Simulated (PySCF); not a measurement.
Geometry (Å), atoms numbered from 1 in this order:
```xyz
12

C     1.8638    0.1838    0.3687
C     0.4163    0.0502    0.0847
C    -0.3890   -1.0158   -0.2014
C    -1.7085   -0.4898   -0.3784
C    -1.5997    0.8536   -0.1879
O    -0.3216    1.1852    0.0944
H     2.0385    0.6210    1.3648
H     2.3591    0.8358   -0.3688
H     2.3446   -0.8023    0.3348
H    -0.0744   -2.0545   -0.2760
H    -2.6158   -1.0400   -0.6179
H    -2.3133    1.6728   -0.2171
```

PySCF 2.14 calculation with shieldings: GIAO PBE0/pcSseg-1 and PBE0-D3(BJ)/def2-SVP structure; rapidly exchanging positions averaged, non-relativistic, no solvent model, a single conformation.

Chemical shifts δ = σref − σ; 13C, 1H against TMS; 17O vs H2O, all at this level.

```csv
atoms,nucleus,count,Hirshfeld charge,δ (ppm)
H11,1H,1,0.06,6.37
C1,13C,1,-0.12,?
H7/H8/H9,1H,3,0.05,2.30
O6,17O,1,-0.07,?
C3,13C,1,-0.10,112.1
H12,1H,1,0.06,?
C4,13C,1,-0.10,115.9
C2,13C,1,0.06,154.9
C5,13C,1,0.00,144.8
H10,1H,1,0.05,6.13
```

Task: Fill in the missing shifts.

Result: 
- C1: 15.2 ppm, methyl carbon on an aromatic ring; aliphatic region, no heteroatom directly attached
- H12: 7.28 ppm, hydrogen on an aromatic CH next to the ring oxygen; it sits in the deshielding region of the aromatic ring current
- O6: 311.3 ppm, aromatic ring oxygen

Shifts are as computed. Against solution values, carbons near 30 ppm lie about +2 ppm off and those near 130 ppm about +5 ppm. Of 1211 compounds with measured shifts, 218 miss one by over three times the rms of a fit or turn the order of signals round; such compounds aren't used in these exercises. Unscaled 17O shifts of doubly bonded oxygen tend to come out too high, by tens of ppm or more. Experimental scales use liquid or dissolved standards, which lie at an offset from isolated H2O (liquid H2O: subtract about 36 ppm).

Time and hardware: the PBE0/pcSseg-1 NMR shielding run behind this (12 atoms in its input) took 10 s of wall time on one thread of Arm Neoverse V1, with a peak memory of 0.67 GiB. The host was shared with other jobs.
